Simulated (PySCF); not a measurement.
Gas-phase reaction: 2 CF3 + 4 C2H5 ⇌ 3 CH3CHF2 + C4H8 (1-butene)

Energies from PySCF, thermal terms from the rigid-rotor harmonic-oscillator model, ideal gas at 1 bar. † marks an energy on the PBE0/def2-TZVP geometry and frequencies; other levels use their own. Open shells (unrestricted): CF3 (multiplicity 2), C2H5 (multiplicity 2); the rest are closed-shell singlets. B3LYP is the form with VWN-RPA correlation.

PBE0/def2-TZVP gives ΔH°(298 K) = -973 kJ.

Question: What do HF/def2-TZVP†, B3LYP/def2-TZVP†, PBE0/def2-SVP† give?

Answer: HF/def2-TZVP†: -694 kJ; B3LYP/def2-TZVP†: -965 kJ; PBE0/def2-SVP†: -979 kJ. For scale, ΔH°(298 K) is -973 kJ at this level, -1054 kJ at ωB97M-V/def2-TZVP†, and runs from -1345 to -688 kJ over the 19 levels computed († marks an energy on the PBE0/def2-TZVP geometry).
